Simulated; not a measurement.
# C4H5O (charge +1): ladder of methods at one geometry, by script

How do the methods compare on C4H5O (charge +1), in result and in cost? A script is to give a ladder of methods at one geometry; the system is C4H5O (charge +1).

All numbers are computed with the Python package of the program. The levels of theory stand in the script.

## 1. The structure

Bond lengths: C1–C2 1.337 Å, C2–C3 1.501 Å, C3–C4 1.467 Å, C4–O5 1.128 Å, C1–H6 1.086 Å, C1–H7 1.085 Å, C2–H8 1.086 Å, C3–H9 1.111 Å, C3–H10 1.110 Å. Angles: C1–C2–C3 121.8°, C1–C2–H8 119.2°, C3–C2–H8 119.1°, C2–C1–H6 120.9°, C2–C1–H7 120.0°, H6–C1–H7 119.0°, C2–C3–C4 110.6°, C2–C3–H9 110.1°, C2–C3–H10 109.4°, C4–C3–H9 109.6°, C4–C3–H10 108.6°, H9–C3–H10 108.5°, C3–C4–O5 180.0°.

The script holds or builds the structure itself.

## 2. The code

c4h5o.py reads:

```python
"""C4H5O(+) at several levels of theory."""

from pathlib import Path
import warnings

import dft as az
import numpy as np

warnings.simplefilter("ignore", az.DeckWarning)

geometry_ang = [
    ("C", [-1.212, -0.0338, -0.953]),
    ("C", [-0.4075, -0.7004, -0.119]),
    ("C", [0.9391, -0.1663, 0.2753]),
    ("C", [0.7936, 1.0156, 1.132]),
    ("O", [0.6819, 1.9248, 1.7906]),
    ("H", [-0.9184, 0.9284, -1.3618]),
    ("H", [-2.1733, -0.4531, -1.2315]),
    ("H", [-0.7224, -1.6687, 0.2592]),
    ("H", [1.5253, 0.0994, -0.6299]),
    ("H", [1.4937, -0.946, 0.8381]),
]
c4h5o = az.Crystal.molecule()
for symbol, xyz in geometry_ang:
    c4h5o = c4h5o.atom(symbol, xyz)

setup = c4h5o.calculation().basis(gaussian="def2-SVP").charge(1)

print("functional    E (Ha)        dipole (D)   HOMO (eV)  LUMO (eV)")
for name in ["pbe", "blyp", "cam_b3lyp", "hf"]:
    r = setup.functional(name).forces().orbitals().run(runs_dir="runs").report
    lines = Path(r["orbitals_path"]).read_text().splitlines()
    field_of = lambda key: [line.split("=")[1].strip() for line in lines if line.startswith(key)]
    orbitals = [(27.211386 * float(e), s, float(n)) for e, s, n in zip(field_of("Ene="), field_of("Spin="), field_of("Occup="))]
    homo = max(e for e, _, n in orbitals if n > 0.5)
    lumo = min(e for e, _, n in orbitals if n < 0.5)
    dipole = 4.803205 * np.linalg.norm(r["charge_distribution"]["dipole_moment_e_ang"])
    print(f"{name:10s} {r['free_energy_ev'] / 27.211386246:14.6f} {dipole:9.3f} {homo:11.3f} {lumo:10.3f}")
```

## 3. What the engine is handed

The package turns the script's settings into the engine's input (first run):

```yaml
crystal:
  periodic: [false, false, false]
  atoms:
    - { symbol: C, position_ang: [-1.212, -0.0338, -0.953] }
    - { symbol: C, position_ang: [-0.4075, -0.7004, -0.119] }
    - { symbol: C, position_ang: [0.9391, -0.1663, 0.2753] }
    - { symbol: C, position_ang: [0.7936, 1.0156, 1.132] }
    - { symbol: O, position_ang: [0.6819, 1.9248, 1.7906] }
    - { symbol: H, position_ang: [-0.9184, 0.9284, -1.3618] }
    - { symbol: H, position_ang: [-2.1733, -0.4531, -1.2315] }
    - { symbol: H, position_ang: [-0.7224, -1.6687, 0.2592] }
    - { symbol: H, position_ang: [1.5253, 0.0994, -0.6299] }
    - { symbol: H, position_ang: [1.4937, -0.946, 0.8381] }
basis:
  gaussian:
    orbitals: def2-SVP
hamiltonian:
  xc: pbe
total_charge: 1.0
output:
  orbitals: {}
  forces: true
```

## 4. Running it

The run is started by

```console
$ python c4h5o.py
```

Standard output:

```text
functional    E (Ha)        dipole (D)   HOMO (eV)  LUMO (eV)
pbe           -229.865486     1.910     -12.143     -9.151
blyp          -230.069114     1.902     -11.931     -9.028
cam_b3lyp     -230.023752     2.059     -14.531     -6.829
hf            -228.759847     2.125     -15.667     -3.638
```

It took 11 s on 1 thread of Arm Neoverse V1, shared host; peak memory 0.26 GiB.

## 5. Inputs of later runs

The engine's inputs for the other runs:

Run 2, against run 1:

```diff
@@ -18 +18 @@
-  xc: pbe
+  xc: blyp
```

Run 3, against run 1:

```diff
@@ -18 +18 @@
-  xc: pbe
+  xc: cam_b3lyp
```

Run 4, against run 1:

```diff
@@ -18 +18 @@
-  xc: pbe
+  xc: hf
```

## 6. The engine's runs

The 4 runs, in the order started:

| run | functional | energy (eV) | SCF cycles | CPU time (s) |
| --- | --- | --- | --- | --- |
| 1 | pbe | -6254.9585 | 21 | 2.7 |
| 2 | blyp | -6260.4995 | 20 | 2.6 |
| 3 | cam_b3lyp | -6259.2651 | 19 | 3.9 |
| 4 | hf | -6224.8726 | 13 | 1.3 |

Totals hang on method, basis and potentials, so only like runs compare.

The fields below are those of run 1.

## 7. Orbitals and fields

Orbitals, density, ELF and potential are computed afterwards from the orbital file.

Frontier orbitals at PBE/def2-SVP, with the share of their density that lies nearest to each atom:

| orbital | energy (eV) | lies on |
| --- | --- | --- |
| HOMO-1 | -14.17 | H6, H7, H8 about 21 % each; C1 16 %; C2 9 % |
| HOMO | -12.14 | C1, C2 about 39 % each |
| LUMO | -9.15 | C4 54 %; O5 30 %; H9 8 % |

ELF in a plane through or near 5 of the atoms.

Ten even steps from '0' (0.00) to '9' (1.00):
```
0000000000000000000000000000
0000000000000000000000000000
0000000000000000000000000000
0000000002200000100000000000
0000000189950003541000000000
0000000499982016872000000000
0000000599994138982000000000
0000000179986557872000000000
0000000024656845352134400000
0000001257756852575799961000
0000003554785448844999982000
0000013642364015624999982000
0000135787553003665689840000
0000157777631003563222100000
0000147776310001231000000000
0000025665300000110000000000
0000002333100000000000000000
0000000000000000000000000000
0000000000000000000000000000
0000000000000000000000000000
```
The map spans 10.2 Å across and 8.1 Å up, centred on the molecule. Atoms in the plane (x, y in Å): C1 (1.5, -0.4), C2 (0.6, 0.5), C4 (-1.6, -0.6), H7 (2.5, -0.4), H10 (-1.3, 1.4).

log10 of the density (e/Å³) in the same plane.

Ten even steps from ' ' (-4.0) to '@' (1.4):
```
                                                        
                                                        
                  ........  ........                    
              ..::::--::::::::::--::::..                
            ..::--========----======--::..              
            ::--==++++++++====++++++==--::..            
          ..--==++**##****++********====::::..          
          ::--==++**######**######**++==----::..        
        ..::--==++**##########@@@@##**++++==--::..      
        ..--==++**############%%%%######****==--::      
      ..::--++**####%%####****####%%########++==::..    
      ::--==++**##%%@@##**++++**##########**++--::..    
      ::--++**##%%%%##**++==++++**##******++==--::      
      ::--++**##%%##**++++====++++**++++====--::..      
      ::--==**####**++====----==========--::::..        
      ..::==++****++++==--::::----------::::..          
        ..--========--::::....::::::::....              
          ..::::::::::..                                
                                                        
                                                        
```
The map spans 10.2 Å across and 8.1 Å up, centred on the molecule. Atoms in the plane (x, y in Å): C1 (1.5, -0.4), C2 (0.6, 0.5), C4 (-1.6, -0.6), H7 (2.5, -0.4), H10 (-1.3, 1.4).

On the surface of density 0.002 e/bohr³ the electrostatic potential runs from 4.02 V near C1 to 7.30 V near C4.

## 8. What came out

| quantity | value |
| --- | --- |
| runs compared | 4 |
| HOMO-LUMO gap of the mean field (PBE/def2-SVP) | 2.99 eV |

What this shows: All 4 runs converged, in 13 to 21 cycles. Notes:
- The geometry is a force-field or estimated start, not a minimum of this method, and the basis set is short of its limit. A lower total doesn't mark the better method: functionals have no common bound, and MP2 and coupled cluster aren't variational.
- An ion's dipole depends on the origin; the program takes it about the centre of nuclear charge.
- Levels such as HOMO and LUMO are orbital energies: with these approximate functionals they aren't the ionisation energy and electron affinity, and their gap isn't the fundamental gap. The dipole of an ion depends on the origin.
